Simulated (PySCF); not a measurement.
Molecule: SMILES CCC[N+](=O)[O-], C₃H₇NO₂.

Geometry:
```tsv
atom	x (Å)	y (Å)	z (Å)
C1	-1.393	0.284	0.561
C2	-0.422	-0.791	0.099
C3	0.692	-0.267	-0.780
N4	1.598	0.688	-0.056
O5	1.792	0.491	1.121
O6	2.098	1.568	-0.715
H7	-2.211	-0.154	1.150
H8	-1.842	0.817	-0.293
H9	-0.888	1.025	1.199
H10	-0.952	-1.564	-0.481
H11	0.029	-1.298	0.966
H12	0.336	0.283	-1.660
H13	1.360	-1.073	-1.120
```

Geometry PBE0-D3(BJ)/def2-SVP throughout; GIAO in PySCF, gas phase, one conformer, non-relativistic; equivalent atoms averaged; functional PBE0.

Question: How do the absolute shieldings σ depend on the basis set? (ppm; last column core-seconds on 1 thread of an Arm Neoverse V1, shared host)

Answer: 
```
    basis set  functions     C3     C2     C1      N4   O5/O6  H12/H13  H10/H11  H7/H8/H9  core-s
       STO-3G         37  176.4  210.0  215.9   102.4  -251.0    28.93    30.84     31.88     2.8
        6-31G         68  123.5  179.1  186.9  -126.2  -337.7    28.23    30.52     31.49     5.6
       6-31G*         98  122.3  174.2  182.1  -108.1  -265.9    28.02    30.10     30.99     7.7
     def2-SVP        119  120.7  174.5  182.3  -116.8  -281.7    27.58    29.68     30.56       9
6-311+G(2d,p)        204  110.4  164.5  175.2  -141.4  -311.0    27.38    29.59     30.64      20
    def2-TZVP        228  109.5  164.1  174.6  -145.7  -314.7    27.40    29.57     30.60      24
```

Question: Which nucleus moves most, in ppm?

Answer: N4 (nitrogen bonded to C, 2 O): from -145.7 ppm with def2-TZVP to 102.4 ppm with STO-3G. The smallest spread is 1.28 ppm, at H10/H11. Proton shifts span only some 12 ppm, so a few tenths of a ppm matter as much there as several ppm in carbon.

Question: Taking the largest basis, def2-TZVP (228 functions), as the yardstick, rank the others by their worst heavy-atom deviation.

Answer: 6-311+G(2d,p) 4.3 ppm (204 functions), 6-31G 23.0 ppm (68 functions), def2-SVP 33.0 ppm (119 functions), 6-31G* 48.8 ppm (98 functions), STO-3G 248.1 ppm (37 functions).

A small basis that lands close on one nucleus may do so by chance; judge by the trend and by all nuclei.
